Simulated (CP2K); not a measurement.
## How the cost of BLYP grows with the basis: C2H3NO

C2H3NO: 7 atoms, total charge 0, spin state singlet. SMILES: `C=CN=O`. The C2–H7 distance was set to 1.470 Å, away from the relaxed value.

BLYP, gradient, CP2K 2026.2, on 2 threads of Arm Neoverse V1, shared host. N is the number of basis functions, t the processor time.

| basis | N | t (s) | ln N | ln t |
| --- | --- | --- | --- | --- |
| STO-3G | 23 | 20 | 3.135 | 2.996 |
| 3-21G | 42 | 20 | 3.738 | 2.996 |
| 6-31G(d) | 62 | 22 | 4.127 | 3.091 |
| 6-311G(d,p) | 90 | 22 | 4.500 | 3.091 |
| 6-311++G(2d,2p) | 138 | ? | 4.927 | ? |

Fit t = C·Nᵖ to the known rows and estimate the time in 6-311++G(2d,2p).


1. Means of the 4 rows: ln N = 3.87500, ln t = 3.0435.
2. Σ(Δln N)² = 1.0205, Σ(Δln N·Δln t) = 0.083315, so the slope is 0.083315/1.0205 = 0.081641.
3. Intercept: 3.0435 − (0.081641) × 3.87500 = 2.7271. The largest residual of the fit is 0.036.
4. ln t = 2.7271 + 0.081641 × 4.927, so t ≈ 23 s.

The run took 30 s, so the estimate is too short by a factor of about 1.3. The fitted power is 0.1, with the electron count fixed. The times don't lie on a line: the count of functions alone doesn't set the cost here, and shared hosts add noise. SCF iterations also vary, from 17 to 21.
